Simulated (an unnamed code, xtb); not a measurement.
## Loss of NH3: C2H5N → C2H2 + NH3

Species: C2H5N (ethanimine) `[H]/N=C\C`, singlet; C2H2 (acetylene) `C#C`, singlet; NH3 (ammonia) `N`, singlet. 

Shapes, held fixed at every level: PBE0-D4/def2-TZVP. Programs: unnamed code, xtb 6.7.1. The zero-point and thermal change to 298 K, harmonic and unscaled (PBE0-D4/def2-TZVP), is -11.8 kJ/mol.

| level | kind | ΔH(298 K) (kJ/mol) | less CCSD(T)/CBS estimate | core time (sum over the molecules) |
| --- | --- | --- | --- | --- |
| GFN1-xTB | semi-empirical | +105.5 | -32.7 | – |
| HF/def2-TZVPP | Hartree–Fock | +136.6 | -1.6 | – |
| PBE-D4/def2-TZVPP | GGA | +167.3 | +29.1 | 3.9 s |
| r2SCAN-D4/def2-TZVPP | meta-GGA | +163.6 | +25.4 | 6.7 s |
| PBE0-D4/def2-TZVPP | global hybrid | +172.4 | +34.2 | 4.2 s |
| B2PLYP/def2-TZVPP | double hybrid | +140.0 | +1.8 | 6.8 s |
| MP2/def2-SVP | perturbation theory | +161.1 | +22.9 | – |
| CCSD(T)/CBS estimate | coupled cluster or CI | +138.2 | 0.0 | 77 s |

The highest level, CCSD(T)/CBS estimate, gives ΔH(298 K) = +138.2 kJ/mol; the levels span +105.5 to +172.4. The column of differences is taken from that level and isn't an error. No measured value is set beside it here. The CBS estimate extrapolates MP2 from def2-TZVPP and def2-QZVPP and adds CCSD(T) − MP2 in the triple-zeta set, cores frozen. Core time is wall time times threads, on shared x86 and Arm servers, and rough.

Timing, on various AMD EPYC and Intel Xeon processors (where recorded): PBE0-D4/def2-TZVP vibrational analysis in the unnamed code (3 runs, 4 to 8 atoms), 6 to 29 s each on 2 threads. Some hosts were shared, so the times are rough. The unnamed code was a development build.
